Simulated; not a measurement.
Input (PBE-QIDH/def2-TZVPD):

Input:
```yaml
crystal:
  periodic: [false, false, false]
  atoms:
    - {symbol: H, position_ang: [0.02111205, -0.00143336, 2.12185248]}
    - {symbol: N, position_ang: [0.01112652, -0.00075541, 1.11826362]}
    - {symbol: C, position_ang: [0.00946073, 1.12191629, 0.33153769]}
    - {symbol: C, position_ang: [-0.00287711, -1.12236327, 0.33014438]}
    - {symbol: C, position_ang: [-0.00584339, 0.71143788, -0.97956154]}
    - {symbol: C, position_ang: [-0.01365831, -0.71011385, -0.98044408]}
    - {symbol: H, position_ang: [0.01917266, 2.10750118, 0.76352653]}
    - {symbol: H, position_ang: [-0.00400481, -2.10853097, 0.76090912]}
    - {symbol: H, position_ang: [-0.01087228, 1.35755136, -1.84125406]}
    - {symbol: H, position_ang: [-0.02578477, -1.35506260, -1.84293812]}
basis:
  gaussian:
    orbitals: def2-TZVPD
hamiltonian:
  xc: {name: PBE-QIDH}
magnetization: {spin_polarized: false}
correlation: {electrons: outside_noble_gas}
```

Output:

```
WARN dft: RAYON_NUM_THREADS=4 ignored (pool sized by the plan → 4); use --threads N
Functional definition: PBE-QIDH
integrals: 0.50 GiB planned
1558 factors; integrals over basis functions are off by at most 1.2e-3 eV
mean field: 1.38 GiB planned
mean field evaluation 1: about -5700.1930 eV, gradient 4.4e1 eV
mean field evaluation 2: about -5700.2692 eV, gradient 4.4e1 eV
mean field evaluation 4: about -5704.7636 eV, gradient 3.3e0 eV
mean field evaluation 8: about -5704.7937 eV, gradient 9.4e-2 eV
mean field evaluation 16: about -5704.7938 eV, gradient 1.8e-5 eV
mean field -5704.79377157 eV, -209.6473042569 hartree, gradient 2.4e-6 eV, S^2 0.000000; 0 other end points of the search recorded, 0 dependent functions left out
5 core orbitals not correlated
reference -5704.79378305 eV, -209.6473046789 hartree; 13, 13 occupied and 212, 212 virtual orbitals, 1558 factors
second order -25.69099488 eV of doubles, -0.00000000 eV of singles
Total energy: -5713.35744801 eV, -209.9620135615 hartree
```
